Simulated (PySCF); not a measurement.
PySCF input (PBE/def2-TZVPD):

```python
from pyscf import gto, scf, dft

mol = gto.M(
    atom='''
    C    -0.71993907   -0.04380357   -0.00540404
    C     0.71993907    0.04380357    0.00540404
    H    -1.33153966    0.49433659    0.71319632
    H    -1.25097276   -0.65146555   -0.73258128
    H     1.33086456   -0.64327154    0.58396641
    H     1.25164786    0.80040050   -0.56458145
    ''',
    basis='def2-tzvpd',
    charge=0,
    spin=2,
    verbose=4,
)

mf = dft.UKS(mol, xc='pbe').density_fit(auxbasis='def2-universal-jkfit')
mf.grids.level = 3
mf.conv_tol = 1e-9
mf.max_cycle = 100
mf.max_memory = 1500
mf.kernel()
if not mf.converged:
    mf = mf.newton()
    mf.kernel(mf.make_rdm1())
for _ in range(2):
    mo, _, stable, _ = mf.stability(return_status=True)
    if stable:
        break
    mf.kernel(mf.make_rdm1(mo, mf.mo_occ))
mf.analyze()
```

Output from the end of the SCF, cut after orbital 104 of 110 (the population analysis and dipole moment follow):

```
Extra cycle  E= -78.39813708901  delta_E= -4.55e-13  |g|= 7.3e-07  |ddm|= 4.1e-06
converged SCF energy = -78.39813708901  <S^2> = 2.0043451  2S+1 = 3.0028953
uhf_internal: lowest eigs of H = [0.59580138 0.60678726 0.60988079]
<class 'pyscf.df.df_jk.DFUKS'> wavefunction is stable in the internal stability analysis
**** SCF Summaries ****
Total Energy =                         -78.398137089009964
Nuclear Repulsion Energy =              31.930712836340664
One-electron Energy =                 -167.346189655258485
Two-electron Energy =                   57.017339729907867
Two-electron Coulomb Energy =           69.173949767409511
DFT Exchange-Correlation Energy =      -12.156610037501643
HOMO-LUMO gap [eV] =                     2.200557973092329
**** MO energy ****
                             alpha | beta                alpha | beta
MO #1   energy= -9.90039803584335  | -9.88790898767682  occ= 1 | 1
MO #2   energy= -9.90016015417237  | -9.88767357409225  occ= 1 | 1
MO #3   energy= -0.692453070306122 | -0.653748206714361 occ= 1 | 1
MO #4   energy= -0.546700583566995 | -0.514397932026434 occ= 1 | 1
MO #5   energy= -0.392443984433027 | -0.372135914449102 occ= 1 | 1
MO #6   energy= -0.392443937664148 | -0.372135839916195 occ= 1 | 1
MO #7   energy= -0.376243070997678 | -0.359441420743991 occ= 1 | 1
MO #8   energy= -0.180447775255729 | -0.0995787003844463 occ= 1 | 0
MO #9   energy= -0.180447714975432 | -0.0995786724464346 occ= 1 | 0
MO #10  energy= 0.000428459837223307 | 0.0131291657920803 occ= 0 | 0
MO #11  energy= 0.0169641490918461 | 0.0307687098652654 occ= 0 | 0
MO #12  energy= 0.0690377849635486 | 0.0782901764590819 occ= 0 | 0
MO #13  energy= 0.0690378229728256 | 0.0782902702665    occ= 0 | 0
MO #14  energy= 0.0795233360992212 | 0.0960616681609988 occ= 0 | 0
MO #15  energy= 0.105453792295222  | 0.112915321231409  occ= 0 | 0
MO #16  energy= 0.128939824317993  | 0.144851503305853  occ= 0 | 0
MO #17  energy= 0.135334269401342  | 0.160961231984169  occ= 0 | 0
MO #18  energy= 0.135334569134219  | 0.160961730203956  occ= 0 | 0
MO #19  energy= 0.152986761935591  | 0.171117829873577  occ= 0 | 0
MO #20  energy= 0.172381294681124  | 0.192525305288353  occ= 0 | 0
MO #21  energy= 0.193594521128103  | 0.205449403945216  occ= 0 | 0
MO #22  energy= 0.193594689552478  | 0.205450201938174  occ= 0 | 0
MO #23  energy= 0.209640187857913  | 0.221781568271605  occ= 0 | 0
MO #24  energy= 0.219826817436292  | 0.238591650759253  occ= 0 | 0
MO #25  energy= 0.225343308758421  | 0.239495711117776  occ= 0 | 0
MO #26  energy= 0.271997635804376  | 0.284496073234425  occ= 0 | 0
MO #27  energy= 0.277792218321712  | 0.293581879866222  occ= 0 | 0
MO #28  energy= 0.277792843026638  | 0.29358234391007   occ= 0 | 0
MO #29  energy= 0.294064992934414  | 0.306795096217637  occ= 0 | 0
MO #30  energy= 0.294066117813207  | 0.306795607875181  occ= 0 | 0
MO #31  energy= 0.32070584685482   | 0.337621952399168  occ= 0 | 0
MO #32  energy= 0.337476826719889  | 0.362414510408603  occ= 0 | 0
MO #33  energy= 0.352228419789516  | 0.366006922501192  occ= 0 | 0
MO #34  energy= 0.374324538026575  | 0.387293345467377  occ= 0 | 0
MO #35  energy= 0.376242309789687  | 0.393083825969091  occ= 0 | 0
MO #36  energy= 0.376244009876756  | 0.393086306669707  occ= 0 | 0
MO #37  energy= 0.390223074748848  | 0.415560517778598  occ= 0 | 0
MO #38  energy= 0.437346750226906  | 0.457591210677812  occ= 0 | 0
MO #39  energy= 0.450685929376835  | 0.479972047052152  occ= 0 | 0
MO #40  energy= 0.450687619257019  | 0.479974783317106  occ= 0 | 0
MO #41  energy= 0.48594608040655   | 0.499074138553028  occ= 0 | 0
MO #42  energy= 0.494174174392693  | 0.509101201726877  occ= 0 | 0
MO #43  energy= 0.495414434559567  | 0.522659975646133  occ= 0 | 0
MO #44  energy= 0.495414786500643  | 0.52266011450194   occ= 0 | 0
MO #45  energy= 0.56270067088904   | 0.577158568480144  occ= 0 | 0
MO #46  energy= 0.632329728873401  | 0.658577541318942  occ= 0 | 0
MO #47  energy= 0.659763203662454  | 0.670566133128949  occ= 0 | 0
MO #48  energy= 0.659763498792878  | 0.670566449860755  occ= 0 | 0
MO #49  energy= 0.667116819421175  | 0.685138187900796  occ= 0 | 0
MO #50  energy= 0.67581750449357   | 0.689474885586781  occ= 0 | 0
MO #51  energy= 0.697670252448145  | 0.737187288108498  occ= 0 | 0
MO #52  energy= 0.884500031741271  | 0.926637584208382  occ= 0 | 0
MO #53  energy= 0.899536737875323  | 0.936200884658328  occ= 0 | 0
MO #54  energy= 0.953262802115503  | 0.9895911305907    occ= 0 | 0
MO #55  energy= 0.953263437123826  | 0.989591791423499  occ= 0 | 0
MO #56  energy= 1.02239786592428   | 1.06056805478026   occ= 0 | 0
MO #57  energy= 1.04289569596917   | 1.07052099487769   occ= 0 | 0
MO #58  energy= 1.04289589592612   | 1.07052147328243   occ= 0 | 0
MO #59  energy= 1.11722953954979   | 1.15628850683873   occ= 0 | 0
MO #60  energy= 1.2204273545239    | 1.2353450586939    occ= 0 | 0
MO #61  energy= 1.52815357632285   | 1.58331784191587   occ= 0 | 0
MO #62  energy= 1.52815387491658   | 1.58331798593202   occ= 0 | 0
MO #63  energy= 1.59574927066594   | 1.62524501098047   occ= 0 | 0
MO #64  energy= 1.70017606439373   | 1.72437321502341   occ= 0 | 0
MO #65  energy= 1.70620530711737   | 1.74426711324464   occ= 0 | 0
MO #66  energy= 1.72354861385604   | 1.74426753354318   occ= 0 | 0
MO #67  energy= 1.72354914052021   | 1.74640145723859   occ= 0 | 0
MO #68  energy= 1.8135974332117    | 1.85197163824872   occ= 0 | 0
MO #69  energy= 1.81359744038497   | 1.85197177696521   occ= 0 | 0
MO #70  energy= 1.87052320603037   | 1.89550520691133   occ= 0 | 0
MO #71  energy= 1.92719472610818   | 1.96769110245086   occ= 0 | 0
MO #72  energy= 1.92719484954551   | 1.96769129605117   occ= 0 | 0
MO #73  energy= 1.96064266908704   | 1.98057988152841   occ= 0 | 0
MO #74  energy= 2.08444824879307   | 2.11663967856551   occ= 0 | 0
MO #75  energy= 2.11756877202848   | 2.1295872262344    occ= 0 | 0
MO #76  energy= 2.15413668882376   | 2.18212452211016   occ= 0 | 0
MO #77  energy= 2.3486415949041    | 2.39229607229725   occ= 0 | 0
MO #78  energy= 2.34864167256433   | 2.39229618955097   occ= 0 | 0
MO #79  energy= 2.37004695284304   | 2.39319400771944   occ= 0 | 0
MO #80  energy= 2.50935248235728   | 2.52220566622772   occ= 0 | 0
MO #81  energy= 2.50935293372418   | 2.52220655268971   occ= 0 | 0
MO #82  energy= 2.5693772762274    | 2.58197005312058   occ= 0 | 0
MO #83  energy= 2.64310708888621   | 2.68618069490119   occ= 0 | 0
MO #84  energy= 2.70419492904735   | 2.77739600832481   occ= 0 | 0
MO #85  energy= 2.84653048279235   | 2.89485083184211   occ= 0 | 0
MO #86  energy= 2.85178084523335   | 2.89485095297929   occ= 0 | 0
MO #87  energy= 2.85178091283702   | 2.89489484728294   occ= 0 | 0
MO #88  energy= 2.92505950915687   | 2.9565652839347    occ= 0 | 0
MO #89  energy= 2.97669065527778   | 3.03205744092751   occ= 0 | 0
MO #90  energy= 2.97669101687336   | 3.0320579754373    occ= 0 | 0
MO #91  energy= 3.01575816126097   | 3.08406878787338   occ= 0 | 0
MO #92  energy= 3.05575846697774   | 3.12923036622368   occ= 0 | 0
MO #93  energy= 3.14224442908169   | 3.1781568739015    occ= 0 | 0
MO #94  energy= 3.25740995964991   | 3.30619350506938   occ= 0 | 0
MO #95  energy= 3.25741048000747   | 3.30619407575336   occ= 0 | 0
MO #96  energy= 3.38141310176427   | 3.4265931770783    occ= 0 | 0
MO #97  energy= 3.46416350215643   | 3.51142170731      occ= 0 | 0
MO #98  energy= 3.46416381266374   | 3.51142214800185   occ= 0 | 0
MO #99  energy= 3.49721572261822   | 3.54817445452097   occ= 0 | 0
MO #100 energy= 3.51231857927024   | 3.56411761432044   occ= 0 | 0
MO #101 energy= 3.89182929514017   | 3.93352167824028   occ= 0 | 0
MO #102 energy= 4.14447189062948   | 4.17298516124096   occ= 0 | 0
MO #103 energy= 4.14447225875867   | 4.17298567821985   occ= 0 | 0
MO #104 energy= 4.15917124517205   | 4.19582672666796   occ= 0 | 0
```
